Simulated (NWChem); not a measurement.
# C3H5O (SMILES C[C]1CO1) at 3 levels

Wanted: a comparison of 3 runs (UHF/def2-SVP, USVWN5/6-31G, UPBE0/def2-SVP) of C3H5O. 

The calculation is run with NWChem 7.3.0.

**1. The structure to begin with**

C3H5O: 9 atoms, total charge 0, spin state doublet. SMILES: `C[C]1CO1`. The shape is that of a GFN2-xTB optimisation.

Bond lengths: C1–C2 1.479 Å, C2–C3 1.449 Å, C2–O4 1.364 Å, C3–O4 1.430 Å, C1–H5 1.089 Å, C1–H6 1.088 Å, C1–H7 1.097 Å, C3–H8 1.083 Å, C3–H9 1.087 Å. Some angles: C1–C2–C3 133.3°, C1–C2–O4 126.0°, C3–C2–O4 61.0°, C2–C3–O4 56.6°, C2–O4–C3 62.4°, C2–C1–H5 109.9°, C2–C1–H6 109.6°, C2–C1–H7 111.1°, C2–C3–H8 119.8°, C2–C3–H9 121.2°.

**2. Energy and forces at UHF/def2-SVP (run 1)**

Contents of run.py:

```python
from ase import Atoms
from ase.calculators.nwchem import NWChem

atoms = Atoms('CCCOHHHHH', positions=[
    [-0.637270, 0.784460, -0.786210],
    [-0.102640, -0.486470, -0.252070],
    [0.553610, -0.844020, 0.989370],
    [1.201570, -0.885560, -0.284830],
    [-0.586420, 0.779060, -1.873530],
    [-1.673120, 0.903910, -0.475430],
    [-0.059290, 1.641390, -0.418650],
    [0.363810, -1.810410, 1.439600],
    [0.939740, -0.082350, 1.661750],
])

calc = NWChem(
    label='run',
    theory='scf',
    memory='2200 mb',
    basis='def2-SVP',
    basispar='spherical bse',
    scf={'nopen': '1', 'uhf': None, 'thresh': '1e-08', 'maxiter': '80'},
)
atoms.calc = calc

forces = atoms.get_forces()
print("Total energy (eV):", round(atoms.get_potential_energy(), 6))
print("forces (eV/A):")
for s, f in zip(atoms.symbols, forces):
    print(f"{s:2s} {f[0]:10.5f} {f[1]:10.5f} {f[2]:10.5f}")
```

Command:

```console
export ASE_NWCHEM_COMMAND="nwchem PREFIX.nwi > PREFIX.nwo"
python run.py
```

The log of the run:

```text
Total energy (eV): -5200.89636
forces (eV/A):
C     0.22384    0.19957   -0.13190
C     0.64380   -0.57732    0.69780
C     0.03219    0.03682   -0.67425
O    -0.72109    0.34787    0.22245
H    -0.06541    0.07857   -0.07749
H    -0.06227    0.03620   -0.03877
H    -0.03137   -0.06752   -0.02813
H     0.04129   -0.04937    0.04299
H    -0.06104   -0.00483   -0.01265
```

The calculator wrote run.nwi:

```
title "run"

permanent_dir run

scratch_dir run

start run

geometry units angstrom nocenter noautosym noautoz
  C  -6.3727000000000000e-01 7.8446000000000005e-01 -7.8620999999999996e-01
  C  -1.0264000000000000e-01 -4.8647000000000001e-01 -2.5207000000000002e-01
  C  5.5361000000000005e-01 -8.4401999999999999e-01 9.8936999999999997e-01
  O  1.2015700000000000e+00 -8.8556000000000001e-01 -2.8483000000000003e-01
  H  -5.8642000000000005e-01 7.7905999999999997e-01 -1.8735299999999999e+00
  H  -1.6731199999999999e+00 9.0390999999999999e-01 -4.7543000000000002e-01
  H  -5.9290000000000002e-02 1.6413899999999999e+00 -4.1865000000000002e-01
  H  3.6381000000000002e-01 -1.8104100000000001e+00 1.4396000000000000e+00
  H  9.3974000000000002e-01 -8.2350000000000007e-02 1.6617500000000001e+00
end

memory 2200 mb

basis spherical bse noprint
   * library def2-SVP
end

scf
  nopen 1
  uhf
  thresh 1e-08
  maxiter 80
end

task scf gradient
```

run.nwo:

```text
Northwest Computational Chemistry Package (NWChem) 7.3.0
             --------------------------------------------------------

           Job information
           ---------------

    nwchem branch   = 7.3.0
    use scalapack   = T
    input           = run.nwi
    prefix          = run.
    data base       = run/run.db
    status          = startup
    nproc           =        1

           Memory information
           ------------------

[... 5 lines left out ...]
    hardfail = no
[... 129 lines left out ...]
 1-e energy   =    -487.556076
[... 9 lines left out ...]
 Convergence threshold     :          1.000E-08
[... 16 lines left out ...]
      One electron energy =   -490.201972736779
[... 9 lines left out ...]
          Final alpha eigenvalues
[... 238 lines left out ...]
                     UHF Final Beta Molecular Orbital Analysis
[... 256 lines left out ...]
                 ----------------------------------------
                 |  Time  |  1-e(secs)   |  2-e(secs)   |
                 ----------------------------------------
                 |  CPU   |       0.01   |       2.13   |
                 ----------------------------------------
                 |  WALL  |       0.01   |       2.13   |
                 ----------------------------------------

 Task  times  cpu:       20.7s     wall:       20.7s
 Total times  cpu:       20.7s     wall:       20.7s
```

Run time: 22 s. Hardware: 1 thread of Intel Xeon Platinum 8259CL at 2.50GHz (Skylake/Cascade Lake), shared host; peak memory 0.1 GiB.

**3. Energy and gradient at USVWN5/6-31G (run 2)**

Contents of mymol.nw:

```
start mymol
memory stack 880 mb heap 220 mb global 1100 mb

geometry units angstroms noautosym nocenter noautoz
  C       -0.637270       0.784460      -0.786210
  C       -0.102640      -0.486470      -0.252070
  C        0.553610      -0.844020       0.989370
  O        1.201570      -0.885560      -0.284830
  H       -0.586420       0.779060      -1.873530
  H       -1.673120       0.903910      -0.475430
  H       -0.059290       1.641390      -0.418650
  H        0.363810      -1.810410       1.439600
  H        0.939740      -0.082350       1.661750
end

basis "ao basis" spherical bse
  C library 6-31G
  O library 6-31G
  H library 6-31G
end

dft
  xc slater vwn_5
  mult 2
  grid xfine
  convergence energy 1e-08
  maxiter 100
  mulliken
  print medium
end

task dft gradient
```

Command:

```console
nwchem mymol.nw > mymol.out
```

The log of the run:

```text
[...]
          Wavefunction type:  spin polarized.
          No. of atoms     :     9
          No. of electrons :    31
[...]
          Charge           :     0
          Spin multiplicity:     2
[...]
          AO basis - number of functions:    46
[...]
              XC Information
              --------------
                        Slater Exchange Functional  1.000 local
                      VWN V Correlation Functional  1.000 local
[...]
 d= 0,ls=0.0,diis     1   -190.6366878347 -3.07D+02  1.73D-02  2.07D-01     2.3
[...]
 d= 0,ls=0.0,diis    12   -190.7230909621 -1.18D-09  5.50D-07  5.43D-10    17.6
[...]
         Total DFT energy =     -190.723090962131
      One electron energy =     -490.532830676378
           Coulomb energy =      208.219631140632
    Exchange-Corr. energy =      -25.043889867498
 Nuclear repulsion energy =      116.633998441113
[...]
      <S2> =      0.7517 (Exact =     0.7500)
[...]
  wavefunction    = open shell
                         DFT ENERGY GRADIENTS
    atom               coordinates                        gradient
                 x          y          z           x          y          z
   1 C      -1.204266   1.482414  -1.485721   -0.009280   0.017243  -0.004910
   2 C      -0.193961  -0.919295  -0.476343    0.040744  -0.014485   0.003924
   3 C       1.046171  -1.594967   1.869638    0.017001   0.001737  -0.035687
   4 O       2.270638  -1.673466  -0.538251   -0.053355   0.007387   0.043370
   5 H      -1.108173   1.472210  -3.540458    0.000791  -0.002366   0.011108
   6 H      -3.161738   1.708142  -0.898432    0.009602  -0.001918  -0.002002
   7 H      -0.112042   3.101777  -0.791134   -0.004995  -0.009256  -0.002962
   8 H       0.687501  -3.421179   2.720450    0.002521   0.007745  -0.006350
   9 H       1.775851  -0.155619   3.140252   -0.003029  -0.006085  -0.006491
[...]
```

It took 22 s on 1 thread of Intel Xeon Platinum 8259CL at 2.50GHz (Skylake/Cascade Lake), shared host; peak memory 0.14 GiB.

**4. Energy and forces at UPBE0/def2-SVP (run 3)**

Contents of run.py:

```python
from ase import Atoms
from ase.calculators.nwchem import NWChem

system = Atoms('CCCOHHHHH', positions=[
    [-0.637270, 0.784460, -0.786210],
    [-0.102640, -0.486470, -0.252070],
    [0.553610, -0.844020, 0.989370],
    [1.201570, -0.885560, -0.284830],
    [-0.586420, 0.779060, -1.873530],
    [-1.673120, 0.903910, -0.475430],
    [-0.059290, 1.641390, -0.418650],
    [0.363810, -1.810410, 1.439600],
    [0.939740, -0.082350, 1.661750],
])

calc = NWChem(
    label='mol',
    theory='dft',
    memory='2200 mb',
    basis='def2-SVP',
    basispar='spherical bse',
    dft={'xc': 'pbe0', 'mult': '2', 'grid': 'xfine', 'convergence': 'energy 1e-08', 'iterations': '100', 'mulliken': None},
)
system.calc = calc

forces = system.get_forces()
print(f"energy = {system.get_potential_energy():.6f} eV")
print("forces (eV/A):")
for s, f in zip(system.symbols, forces):
    print(f"{s:2s} {f[0]:10.5f} {f[1]:10.5f} {f[2]:10.5f}")
```

Command:

```console
export ASE_NWCHEM_COMMAND="nwchem PREFIX.nwi > PREFIX.nwo"
python run.py
```

The log of the run:

```text
energy = -5226.660076 eV
forces (eV/A):
C     0.35682   -0.38469    0.07945
C     0.07965   -0.16311    0.35553
C    -0.26230    0.02869   -0.21741
O     0.03270    0.22106   -0.47884
H    -0.04643    0.09040   -0.42418
H    -0.37518    0.07544    0.05497
H     0.16728    0.26272    0.09266
H    -0.08963   -0.44768    0.25896
H     0.13714    0.31712    0.27886
```

The calculator wrote mol.nwi:

```
title "mol"

permanent_dir mol

scratch_dir mol

start mol

geometry units angstrom nocenter noautosym noautoz
  C  -6.3727000000000000e-01 7.8446000000000005e-01 -7.8620999999999996e-01
  C  -1.0264000000000000e-01 -4.8647000000000001e-01 -2.5207000000000002e-01
  C  5.5361000000000005e-01 -8.4401999999999999e-01 9.8936999999999997e-01
  O  1.2015700000000000e+00 -8.8556000000000001e-01 -2.8483000000000003e-01
  H  -5.8642000000000005e-01 7.7905999999999997e-01 -1.8735299999999999e+00
  H  -1.6731199999999999e+00 9.0390999999999999e-01 -4.7543000000000002e-01
  H  -5.9290000000000002e-02 1.6413899999999999e+00 -4.1865000000000002e-01
  H  3.6381000000000002e-01 -1.8104100000000001e+00 1.4396000000000000e+00
  H  9.3974000000000002e-01 -8.2350000000000007e-02 1.6617500000000001e+00
end

memory 2200 mb

basis spherical bse noprint
   * library def2-SVP
end

dft
  xc pbe0
  mult 2
  grid xfine
  convergence energy 1e-08
  iterations 100
  mulliken
end

task dft gradient
```

mol.nwo:

```text
Northwest Computational Chemistry Package (NWChem) 7.3.0
             --------------------------------------------------------

           Job information
           ---------------

    nwchem branch   = 7.3.0
    use scalapack   = T
    input           = mol.nwi
    prefix          = mol.
    data base       = mol/mol.db
    status          = startup
    nproc           =        1

           Memory information
           ------------------

[... 5 lines left out ...]
    hardfail = no
[... 126 lines left out ...]
          Convergence on energy requested:  1.00D-08
[... 28 lines left out ...]
          total energy or number of iterations.
[... 89 lines left out ...]
      One electron energy =     -490.580879623674
[... 1281 lines left out ...]
          Convergence on energy requested:  1.00D-08
[... 28 lines left out ...]
          total energy or number of iterations.
[... 36 lines left out ...]
                 ----------------------------------------
                 |  Time  |  1-e(secs)   |  2-e(secs)   |
                 ----------------------------------------
                 |  CPU   |       0.01   |       1.97   |
                 ----------------------------------------
                 |  WALL  |       0.01   |       1.97   |
                 ----------------------------------------

 Task  times  cpu:      103.9s     wall:      103.9s
 Total times  cpu:      103.9s     wall:      103.9s
```

Wall time 1.8 min (1 thread of Intel Xeon Platinum 8259CL at 2.50GHz (Skylake/Cascade Lake), shared host); peak memory 0.14 GiB.

**5. The series**

```tsv
run	level	iteration cap	module	energy (Eh)	dipole moment (D)	HOMO energy (eV)	LUMO energy (eV)	wall time
1	UHF/def2-SVP	80	scf	-191.129417	2.22	-9.80	3.74	22 s
2	USVWN5/6-31G	100	dft	-190.723091	1.95	-3.86	-2.37	22 s
3	UPBE0/def2-SVP	100	dft	-192.076217	1.78	-5.67	-0.90	1.8 min
```

**6. What came out**

| quantity | value |
| --- | --- |
| run 3: total energy | -192.07622 Eh |
| run 3: dipole moment | 1.78 D |
| run 3: HOMO energy (highest over α and β) | -5.67 eV |
| run 3: LUMO energy (lowest over α and β) | -0.90 eV |
| run 3: ⟨S²⟩ | 0.753 |
| run 3: largest force on an atom | 0.531 eV/Å |

The dipole moment (its size) runs from 1.78 D (UPBE0/def2-SVP) to 2.22 D (UHF/def2-SVP). Totals of different functionals can't be ranked against each other. All runs together took 2.5 min, the longest 1.8 min.
